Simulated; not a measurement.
# CH4O (SMILES CO): energies and forces away from the minimum

The task here is to estimate one member of a computed series from the others.

Method: single points with forces in def2-TZVPP; program: unnamed code, Gaussian basis.

Levels: PBE-D4, r2SCAN-D4, PBE0-D4, wB97M-V, Hartree-Fock, MP2, CCSD, CCSD(T). Each coordinate is moved by a Gaussian draw of the width named (0.7 of it for atoms other than hydrogen): 0.02, 0.02, 0.09, 0.04 Å.

Correlated methods freeze the cores.

6 further runs of the same task are left out: 6 set aside as unsound or not needed.

## Starting geometry

6 atoms, charge 0, spin multiplicity 1.

Atoms are counted from 1 here; the program's logs count them from 0.

Bond lengths: C1–O2 1.406 Å, C1–H3 1.088 Å, C1–H4 1.095 Å, C1–H5 1.095 Å, O2–H6 0.963 Å. Angles: O2–C1–H3 106.5°, O2–C1–H4 111.7°, O2–C1–H5 111.7°, H3–C1–H4 109.0°, H3–C1–H5 108.9°, H4–C1–H5 109.0°, C1–O2–H6 109.1°.

Coordinates:

```xyz
6
CH4O
C    -0.08999   -0.21149   -0.28182
O    -0.16536    0.31331    1.02089
H    -0.86791   -0.96884   -0.35466
H     0.88135   -0.67956   -0.47425
H    -0.27144    0.55847   -1.03950
H     0.51334    0.98812    1.12934
```

The first run:

Input file relax/in.yaml:

```yaml
crystal:
  periodic: [false, false, false]
  atoms:
    - {symbol: C, position_ang: [-0.089990, -0.211490, -0.281820]}
    - {symbol: O, position_ang: [-0.165360, 0.313310, 1.020890]}
    - {symbol: H, position_ang: [-0.867910, -0.968840, -0.354660]}
    - {symbol: H, position_ang: [0.881350, -0.679560, -0.474250]}
    - {symbol: H, position_ang: [-0.271440, 0.558470, -1.039500]}
    - {symbol: H, position_ang: [0.513340, 0.988120, 1.129340]}
basis:
  gaussian: {orbitals: def2-TZVP}
hamiltonian: {xc: pbe0, dispersion: d4}
relax: {f_tol: 0.005, max_steps: 200}
```

The command line of these runs was not kept.

Steps of the session up to this table: Relaxation at PBE0-D4; Reference energies at the minimum; Structure 1, width 0.02 Å; Structure 2, width 0.02 Å; Structure 3, width 0.09 Å; Structure 4, width 0.04 Å.

One table of the session follows, with a row left open; its other results are not shown here.

```
   method  RMS force component (eV/Å)  angle to CCSD(T) forces (°)  dipole (D)
   PBE-D4                       1.701                          6.6        1.48
r2SCAN-D4                       1.754                          2.7        1.52
  PBE0-D4                           ?                            ?           ?
  wB97M-V                       1.813                          2.0        1.55
  CCSD(T)                       1.855                    reference        1.55
```

**Question.** Estimate the row for PBE0-D4.

As computed: RMS force component (eV/Å): 1.743; angle to CCSD(T) forces (°): 5.0; dipole (D): 1.54. In the column «RMS force component (eV/Å)» it lies between PBE-D4 (1.701) and r2SCAN-D4 (1.754).

Timing: 57 timed runs behind this (inputs of 6 atoms) took 1.1 to 40 s of wall time each (median 2.5 s), on 2 threads (processor not recorded). Of these: PBE0-D4/def2-TZVPP (11 runs), 1.1 to 2 s each; PBE-D4/def2-TZVPP (11 runs), 1.1 to 2 s each; r2SCAN-D4/def2-TZVPP (11 runs), 2.1 to 3.1 s each; wB97M-V/def2-TZVPP (11 runs), 3.7 to 5.5 s each; PBE0-D4/def2-TZVP relaxation, 7 s; CCSD(T)/def2-TZVPP (11 runs), 7 to 40 s each. This isn't a like-for-like benchmark. The program was a development build.
